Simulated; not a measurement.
hcp Y, treated with LDA (plane waves, PAW).

Settings: plane-wave cutoff 500 eV, 16×10×1 k mesh (along the axes of the cell as run), Fermi–Dirac smearing 0.1 eV, scalar-relativistic PAW data made under PBE.

Problem. Give the computed surface energy of the (10-10) face, for the termination whose outermost layer is set off by the wider of the two alternating layer spacings.

Solution. 
- surface energy of the (10-10) face: 1.46 J/m²

The slab of 8 atoms is relaxed and unreconstructed. The other termination, with the short spacing outermost, is usually the more stable one on hcp metals and was not run here.

Cost on a shared machine: about 9 core-minutes (a rough figure).
